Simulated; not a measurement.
Input file for the program: R-PBE0/def2-TZVPPD on H2S (SMILES S) with ghost functions, monomers drawn apart or pushed together. Files ending in .json are basis or fitting sets from the Basis Set Exchange.

Input:
```yaml
crystal:
  periodic: [false, false, false]
  atoms:
    - {symbol: S, position_ang: [0.38620076, -0.57712182, 2.32907972]}
    - {symbol: H, position_ang: [-0.19191386, 0.22750189, 3.23668591]}
    - {symbol: H, position_ang: [-0.73265942, -1.30290219, 2.16544249]}
basis:
  gaussian:
    orbitals: def2-TZVPPD.json
    ghost_atoms:
      - {symbol: F, position_ang: [-0.32197108, 1.22989124, 0.10261259]}
      - {symbol: H, position_ang: [-0.03851373, 0.65189799, 0.78659770]}
hamiltonian:
  xc: {name: PBE0}
scf: {lower_state_search: off}
```

### Question
Give the final energy of this run.

### Answer
-399.2636 hartree.
